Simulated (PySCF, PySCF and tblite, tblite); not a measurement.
# C₅H₉N: a scan of pyramidal angle, part 3 of 4

PySCF and tblite. Atoms count from 0. The steps go on from the part before.

## 13. Shieldings, coordinate held at -35: BHandHLYP/STO-3G in cyclohexane

What the job is given:

```
{"job": {"kind": "nmr", "xc": "BHandHLYP", "basis": "STO-3G", "solvent": "cyclohexane", "every": 1, "pop": false}, "charge": 0, "multiplicity": 1}
N      2.308657     0.217805     0.372523
C      0.891888     0.422685     0.315310
C     -0.004948    -0.760450     0.501695
C     -1.444797    -0.291102     0.662917
C     -1.359736     0.396551    -0.717281
C      0.078207    -0.085590    -0.850610
H      2.792963     0.914732    -0.184322
H      2.552248    -0.697961     0.011140
H      0.613188     1.368944     0.767990
H      0.369786    -1.719167     0.821445
H     -1.625031     0.366924     1.513074
H     -2.162312    -1.108118     0.686970
H     -2.031991    -0.038990    -1.453758
H     -1.486085     1.479868    -0.716049
H      0.531171    -0.433741    -1.765907
```

The log of the run:

```text
coarse grid: 12072 points
cycle   1  E = -247.3805492806  dE =  1.370e+00  |g| = 2.871e-01  |ddm| = 4.910e+00
cycle   2  E = -247.4060964938  dE = -2.555e-02  |g| = 1.269e-01  |ddm| = 5.746e-01
cycle   3  E = -247.4109805475  dE = -4.884e-03  |g| = 1.844e-02  |ddm| = 1.867e-01
cycle   4  E = -247.4111014228  dE = -1.209e-04  |g| = 4.923e-03  |ddm| = 3.539e-02
cycle   5  E = -247.4111095317  dE = -8.109e-06  |g| = 7.566e-04  |ddm| = 8.202e-03
final grid: 115384 points
cycle   6  E = -247.4069433999  dE = -5.038e-06  |g| = 1.542e-03  |ddm| = 8.082e-03
cycle   7  E = -247.4069440317  dE = -6.318e-07  |g| = 7.669e-04  |ddm| = 3.372e-03
cycle   8  E = -247.4069442177  dE = -1.860e-07  |g| = 9.927e-05  |ddm| = 1.112e-03
cycle   9  E = -247.4069442208  dE = -3.170e-09  |g| = 1.700e-05  |ddm| = 1.549e-04
cycle  10  E = -247.4069442210  dE = -1.485e-10  |g| = 4.100e-06  |ddm| = 4.860e-05
converged SCF energy = -247.4069442210

GIAO shielding tensors (ppm)
atom      isotropic    diamagn.    paramagn.     s11        s22        s33       span
  0 N      289.166     306.908     -17.742    264.658    295.871    306.970     42.313
  1 C      198.154     252.504     -54.350    170.187    183.656    240.619     70.432
  2 C      214.591     254.144     -39.553    191.445    201.157    251.172     59.728
  3 C      208.535     248.181     -39.645    198.139    205.770    221.696     23.557
  4 C      208.742     248.300     -39.558    198.396    205.918    221.912     23.516
  5 C      215.432     254.402     -38.970    192.297    200.246    253.753     61.456
  6 H       32.691      29.940       2.752     24.337     29.488     44.248     19.911
  7 H       33.599      30.951       2.647     24.552     32.243     44.002     19.450
  8 H       31.550      33.665      -2.115     24.117     31.395     39.138     15.020
  9 H       32.263      32.686      -0.423     25.602     29.787     41.400     15.798
 10 H       31.968      31.624       0.344     27.095     28.382     40.426     13.331
 11 H       31.565      30.995       0.569     27.126     27.499     40.069     12.943
 12 H       31.617      31.112       0.505     27.190     27.605     40.056     12.866
 13 H       32.071      31.861       0.210     27.296     28.481     40.437     13.141
 14 H       32.532      33.039      -0.507     26.174     29.817     41.605     15.431
```

It took 3 s on 1 thread of Arm Neoverse V2, shared host; peak memory 0.43 GiB.

This run: HOMO -5.43 eV, LUMO 8.84 eV; dipole 1.48 D.

The input is unsound on purpose (minimal basis), so these values are not to be used.

## 14. Couplings, coordinate held at 42.8: B3LYP/pcJ-1+6-31G*

What the job is given:

```
{"job": {"kind": "j", "xc": "B3LYP", "basis": {"default": "6-31G*", "H": "pcJ-1", "N": "pcJ-1"}, "nuclei": ["H", "N"], "every": 2, "pop": false}, "charge": 0, "multiplicity": 1}
N      2.338014     0.394791    -0.011905
C      0.900985     0.513421     0.121536
C      0.059891    -0.683291     0.480578
C     -1.380500    -0.242794     0.703753
C     -1.407259     0.338532    -0.726706
C      0.032598    -0.117365    -0.922617
H      2.687150     0.345901     0.947654
H      2.491968    -0.560648    -0.338141
H      0.618993     1.484342     0.516671
H      0.487118    -1.605339     0.845066
H     -1.524478     0.475357     1.511632
H     -2.071084    -1.072241     0.839646
H     -2.113495    -0.168093    -1.380386
H     -1.562671     1.414785    -0.798183
H      0.436291    -0.517065    -1.838529
```

The log of the run:

```text
coarse grid: 12072 points
cycle   1  E = -250.6114876177  dE =  9.106e-01  |g| = 4.731e-01  |ddm| = 3.246e+00
cycle   2  E = -250.5863110886  dE =  2.518e-02  |g| = 5.895e-01  |ddm| = 1.062e+00
cycle   3  E = -250.6703696062  dE = -8.406e-02  |g| = 3.542e-02  |ddm| = 5.944e-01
cycle   4  E = -250.6705887339  dE = -2.191e-04  |g| = 1.124e-02  |ddm| = 3.896e-02
cycle   5  E = -250.6706051496  dE = -1.642e-05  |g| = 7.598e-03  |ddm| = 1.650e-02
cycle   6  E = -250.6706186700  dE = -1.352e-05  |g| = 5.768e-04  |ddm| = 7.189e-03
cycle   7  E = -250.6706187264  dE = -5.640e-08  |g| = 2.922e-04  |ddm| = 8.263e-04
final grid: 115384 points
cycle   8  E = -250.6367680141  dE = -4.718e-05  |g| = 7.052e-03  |ddm| = 2.644e-02
cycle   9  E = -250.6367607798  dE =  7.234e-06  |g| = 8.959e-03  |ddm| = 1.573e-02
cycle  10  E = -250.6367808578  dE = -2.008e-05  |g| = 2.604e-04  |ddm| = 8.991e-03
cycle  11  E = -250.6367808699  dE = -1.217e-08  |g| = 1.251e-04  |ddm| = 4.468e-04
cycle  12  E = -250.6367808730  dE = -3.088e-09  |g| = 5.061e-05  |ddm| = 1.554e-04
cycle  13  E = -250.6367808736  dE = -6.042e-10  |g| = 7.517e-06  |ddm| = 5.129e-05
converged SCF energy = -250.6367808736

Indirect spin-spin couplings (Hz)
  i      j    bonds     total        FC       PSO       DSO        SD
  0 N    6 H    1    -54.690   -51.321    -3.041    -0.235    -0.094
  0 N    7 H    1    -54.840   -51.355    -3.107    -0.257    -0.122
  0 N    8 H    2     -7.404    -7.373    -0.121     0.088     0.001
  0 N    9 H    3     -1.268    -1.330    -0.028     0.038     0.051
  0 N   11 H    4      0.265     0.216    -0.088     0.150    -0.013
  0 N   12 H    4     -0.713    -0.766    -0.087     0.145    -0.004
  0 N   13 H    4     -0.203    -0.244    -0.039     0.093    -0.013
  0 N   14 H    3     -0.688    -0.676    -0.054     0.002     0.038
  6 H    7 H    2    -15.006   -15.826     4.192    -3.372         -
  6 H    8 H    3      1.574     1.719     0.581    -0.726         -
  6 H   12 H    5      0.562     0.931     1.177    -1.547         -
  6 H   14 H    4     -1.089    -0.854     1.764    -1.999         -
  7 H    8 H    3     14.429    15.023     2.957    -3.550         -
  7 H   10 H    5     -0.367    -0.022     0.957    -1.302         -
  7 H   11 H    5     -0.401    -0.070     0.726    -1.057         -
  7 H   12 H    5     -0.400    -0.075     0.746    -1.071         -
  7 H   13 H    5     -0.366    -0.030     0.990    -1.326         -
  8 H    9 H    3     -0.692     0.107     1.675    -2.475         -
  8 H   10 H    4      0.340    -0.099    -0.959     1.398         -
  8 H   11 H    4     -0.918    -0.357     1.190    -1.751         -
  8 H   12 H    4     -0.735    -0.173     1.186    -1.748         -
  8 H   14 H    3     -0.458     0.350     1.673    -2.481         -
  9 H   10 H    3      0.010     0.597     1.203    -1.791         -
  9 H   11 H    3      5.173     5.259     0.332    -0.418         -
  9 H   12 H    4     -0.453     0.086     1.057    -1.596         -
  9 H   13 H    4      0.725     1.496     1.625    -2.395         -
  9 H   14 H    3      4.892     5.229     0.807    -1.144         -
 10 H   11 H    2    -12.111   -11.686     1.967    -2.392         -
 10 H   12 H    3      4.010     4.727     1.547    -2.264         -
 10 H   13 H    3      7.209     7.099     0.091     0.018         -
 10 H   14 H    4      0.885     1.656     1.626    -2.398         -
 11 H   12 H    3     13.008    12.842    -0.036     0.202         -
 11 H   13 H    3      4.046     4.766     1.552    -2.272         -
 11 H   14 H    4     -0.519     0.020     1.058    -1.597         -
 12 H   13 H    2    -12.100   -11.665     1.973    -2.408         -
 12 H   14 H    3      5.369     5.457     0.339    -0.427         -
 13 H   14 H    3      0.068     0.658     1.206    -1.797         -
```

It took 20 s on 1 thread of Arm Neoverse V2, shared host; peak memory 0.82 GiB.

Key values: HOMO -6.19 eV, LUMO 1.36 eV; dipole 1.68 D.

## 15. Couplings, coordinate held at -0.3: B3LYP/pcJ-1+6-31G*

What the job is given:

```
{"job": {"kind": "j", "xc": "B3LYP", "basis": {"default": "6-31G*", "H": "pcJ-1", "N": "pcJ-1"}, "nuclei": ["H", "N"], "every": 2, "pop": false}, "charge": 0, "multiplicity": 1}
N      2.287900     0.198869     0.174164
C      0.893106     0.416309     0.217893
C     -0.001617    -0.759869     0.450104
C     -1.432375    -0.287750     0.672758
C     -1.407429     0.395546    -0.711576
C      0.019891    -0.094191    -0.910742
H      2.914731     0.965897     0.059800
H      2.659043    -0.724240     0.250553
H      0.626778     1.368143     0.671097
H      0.381205    -1.722551     0.750366
H     -1.577124     0.372086     1.528880
H     -2.148940    -1.104388     0.730185
H     -2.117578    -0.036010    -1.413598
H     -1.528539     1.479483    -0.705532
H      0.430597    -0.455871    -1.838664
```

The log of the run:

```text
coarse grid: 12072 points
cycle   1  E = -250.6023210217  dE =  9.543e-01  |g| = 4.935e-01  |ddm| = 3.278e+00
cycle   2  E = -250.5724147544  dE =  2.991e-02  |g| = 6.247e-01  |ddm| = 1.075e+00
cycle   3  E = -250.6652299940  dE = -9.282e-02  |g| = 2.605e-02  |ddm| = 6.067e-01
cycle   4  E = -250.6653599801  dE = -1.300e-04  |g| = 8.390e-03  |ddm| = 3.661e-02
cycle   5  E = -250.6653728193  dE = -1.284e-05  |g| = 4.383e-03  |ddm| = 1.259e-02
cycle   6  E = -250.6653775465  dE = -4.727e-06  |g| = 4.401e-04  |ddm| = 4.310e-03
final grid: 115384 points
cycle   7  E = -250.6319502216  dE = -4.570e-05  |g| = 7.068e-03  |ddm| = 2.634e-02
cycle   8  E = -250.6319429348  dE =  7.287e-06  |g| = 8.987e-03  |ddm| = 1.555e-02
cycle   9  E = -250.6319629331  dE = -2.000e-05  |g| = 2.600e-04  |ddm| = 8.869e-03
cycle  10  E = -250.6319629426  dE = -9.493e-09  |g| = 1.682e-04  |ddm| = 4.656e-04
cycle  11  E = -250.6319629484  dE = -5.866e-09  |g| = 4.848e-05  |ddm| = 1.765e-04
cycle  12  E = -250.6319629489  dE = -5.093e-10  |g| = 8.596e-06  |ddm| = 4.752e-05
converged SCF energy = -250.6319629489

Indirect spin-spin couplings (Hz)
  i      j    bonds     total        FC       PSO       DSO        SD
  0 N    6 H    1   -102.745   -99.087    -2.877    -0.309    -0.472
  0 N    7 H    1   -100.797   -97.066    -2.933    -0.327    -0.471
  0 N    8 H    2     -3.159    -3.155    -0.102     0.098     0.000
  0 N    9 H    3     -2.941    -2.898    -0.088     0.001     0.045
  0 N   11 H    4     -0.323    -0.377    -0.088     0.144    -0.002
  0 N   12 H    4     -0.230    -0.300    -0.069     0.145    -0.005
  0 N   14 H    3     -1.698    -1.728     0.037     0.007    -0.013
  6 H    7 H    2     10.082     8.764     7.490    -6.173         -
  6 H    8 H    3      3.566     3.593     0.513    -0.540         -
  6 H    9 H    4     -0.173    -0.011     1.969    -2.132         -
  6 H   11 H    5      0.197     0.536     1.241    -1.580         -
  6 H   12 H    5     -0.437    -0.107     1.051    -1.381         -
  6 H   13 H    5     -0.215    -0.052     0.550    -0.713         -
  6 H   14 H    4      0.317     0.480     0.957    -1.120         -
  7 H    8 H    3      9.237     9.683     3.071    -3.517         -
  7 H   10 H    5     -0.297    -0.009     0.856    -1.144         -
  7 H   11 H    5     -0.376    -0.077     0.752    -1.051         -
  7 H   13 H    5     -0.233     0.089     1.173    -1.494         -
  8 H    9 H    3     -0.385     0.417     1.698    -2.500         -
  8 H   11 H    4     -0.668    -0.111     1.191    -1.747         -
  8 H   12 H    4     -0.968    -0.419     1.185    -1.734         -
  8 H   13 H    4      0.517     0.057    -0.982     1.442         -
  8 H   14 H    3     -0.681     0.094     1.688    -2.463         -
  9 H   10 H    3      0.047     0.632     1.210    -1.795         -
  9 H   11 H    3      5.488     5.562     0.319    -0.392         -
  9 H   12 H    4     -0.505     0.029     1.054    -1.589         -
  9 H   13 H    4      0.730     1.499     1.624    -2.392         -
  9 H   14 H    3      4.968     5.278     0.794    -1.104         -
 10 H   11 H    2    -12.083   -11.659     1.962    -2.386         -
 10 H   12 H    3      4.006     4.718     1.542    -2.254         -
 10 H   13 H    3      7.178     7.066     0.094     0.018         -
 10 H   14 H    4      0.711     1.475     1.636    -2.400         -
 11 H   12 H    3     13.230    13.059    -0.038     0.210         -
 11 H   13 H    3      4.162     4.880     1.553    -2.271         -
 11 H   14 H    4     -0.395     0.136     1.050    -1.582         -
 12 H   13 H    2    -12.052   -11.634     1.967    -2.385         -
 12 H   14 H    3      5.140     5.233     0.349    -0.442         -
 13 H   14 H    3      0.041     0.634     1.236    -1.829         -
```

Wall time 20 s (1 thread of Arm Neoverse V2, shared host); peak memory 0.82 GiB.

Key values: HOMO -5.29 eV, LUMO 1.57 eV; dipole 0.58 D.

## 16. Couplings, coordinate held at -42.8: B3LYP/pcJ-1+6-31G*

What the job is given:

```
{"job": {"kind": "j", "xc": "B3LYP", "basis": {"default": "6-31G*", "H": "pcJ-1", "N": "pcJ-1"}, "nuclei": ["H", "N"], "every": 2, "pop": false}, "charge": 0, "multiplicity": 1}
N      2.326209     0.218132     0.413591
C      0.894336     0.421876     0.343305
C     -0.003443    -0.763344     0.518645
C     -1.444550    -0.292301     0.659989
C     -1.338335     0.396387    -0.718337
C      0.101185    -0.087449    -0.831415
H      2.719552     0.889686    -0.249265
H      2.487944    -0.667917    -0.067984
H      0.605800     1.365776     0.795180
H      0.369305    -1.720608     0.844457
H     -1.632387     0.367451     1.506773
H     -2.165406    -1.106562     0.675675
H     -2.001764    -0.036527    -1.463959
H     -1.462443     1.479874    -0.719109
H      0.567206    -0.432085    -1.742407
```

The log of the run:

```text
coarse grid: 12072 points
cycle   1  E = -250.6115883790  dE =  9.109e-01  |g| = 4.728e-01  |ddm| = 3.246e+00
cycle   2  E = -250.5864305867  dE =  2.516e-02  |g| = 5.893e-01  |ddm| = 1.062e+00
cycle   3  E = -250.6704211901  dE = -8.399e-02  |g| = 3.543e-02  |ddm| = 5.943e-01
cycle   4  E = -250.6706402949  dE = -2.191e-04  |g| = 1.125e-02  |ddm| = 3.895e-02
cycle   5  E = -250.6706567309  dE = -1.644e-05  |g| = 7.605e-03  |ddm| = 1.652e-02
cycle   6  E = -250.6706702819  dE = -1.355e-05  |g| = 5.754e-04  |ddm| = 7.198e-03
cycle   7  E = -250.6706703380  dE = -5.616e-08  |g| = 2.911e-04  |ddm| = 8.252e-04
final grid: 115384 points
cycle   8  E = -250.6368009897  dE = -4.715e-05  |g| = 6.940e-03  |ddm| = 2.740e-02
cycle   9  E = -250.6367939552  dE =  7.034e-06  |g| = 8.806e-03  |ddm| = 1.562e-02
cycle  10  E = -250.6368134509  dE = -1.950e-05  |g| = 2.805e-04  |ddm| = 8.951e-03
cycle  11  E = -250.6368134642  dE = -1.337e-08  |g| = 1.451e-04  |ddm| = 4.878e-04
cycle  12  E = -250.6368134685  dE = -4.287e-09  |g| = 5.329e-05  |ddm| = 1.706e-04
cycle  13  E = -250.6368134692  dE = -6.502e-10  |g| = 7.993e-06  |ddm| = 5.253e-05
converged SCF energy = -250.6368134692

Indirect spin-spin couplings (Hz)
  i      j    bonds     total        FC       PSO       DSO        SD
  0 N    6 H    1    -54.670   -51.301    -3.042    -0.235    -0.093
  0 N    7 H    1    -54.856   -51.371    -3.107    -0.257    -0.121
  0 N    8 H    2     -7.503    -7.472    -0.120     0.088     0.001
  0 N    9 H    3     -0.700    -0.687    -0.054     0.003     0.039
  0 N   10 H    4     -0.198    -0.238    -0.039     0.093    -0.013
  0 N   11 H    4     -0.702    -0.755    -0.088     0.145    -0.004
  0 N   12 H    4      0.265     0.215    -0.088     0.150    -0.013
  0 N   14 H    3     -1.250    -1.311    -0.027     0.038     0.051
  6 H    7 H    2    -15.024   -15.845     4.188    -3.367         -
  6 H    8 H    3      1.474     1.626     0.604    -0.756         -
  6 H    9 H    4     -1.089    -0.855     1.758    -1.992         -
  6 H   11 H    5      0.573     0.942     1.176    -1.546         -
  7 H    8 H    3     14.439    15.032     2.957    -3.550         -
  7 H   10 H    5     -0.364    -0.029     0.986    -1.321         -
  7 H   11 H    5     -0.399    -0.075     0.742    -1.066         -
  7 H   12 H    5     -0.403    -0.071     0.729    -1.061         -
  7 H   13 H    5     -0.371    -0.024     0.962    -1.308         -
  8 H    9 H    3     -0.463     0.345     1.673    -2.481         -
  8 H   11 H    4     -0.740    -0.178     1.187    -1.750         -
  8 H   12 H    4     -0.915    -0.354     1.189    -1.749         -
  8 H   13 H    4      0.339    -0.103    -0.966     1.408         -
  8 H   14 H    3     -0.698     0.101     1.675    -2.474         -
  9 H   10 H    3      0.061     0.650     1.205    -1.794         -
  9 H   11 H    3      5.370     5.458     0.339    -0.427         -
  9 H   12 H    4     -0.508     0.032     1.061    -1.601         -
  9 H   13 H    4      0.871     1.643     1.626    -2.398         -
  9 H   14 H    3      4.887     5.224     0.807    -1.144         -
 10 H   11 H    2    -12.111   -11.677     1.972    -2.407         -
 10 H   12 H    3      4.011     4.730     1.549    -2.268         -
 10 H   13 H    3      7.207     7.098     0.091     0.018         -
 10 H   14 H    4      0.737     1.507     1.625    -2.395         -
 11 H   12 H    3     12.999    12.833    -0.036     0.201         -
 11 H   13 H    3      4.044     4.762     1.548    -2.267         -
 11 H   14 H    4     -0.463     0.075     1.054    -1.592         -
 12 H   13 H    2    -12.134   -11.710     1.965    -2.389         -
 12 H   14 H    3      5.168     5.254     0.333    -0.419         -
 13 H   14 H    3      0.018     0.606     1.204    -1.792         -
```

Run time: 20 s. Hardware: 1 thread of Arm Neoverse V2, shared host; peak memory 0.84 GiB.

In short: HOMO -6.20 eV, LUMO 1.36 eV; dipole 1.69 D.

(Continued in part 4 of 4.)
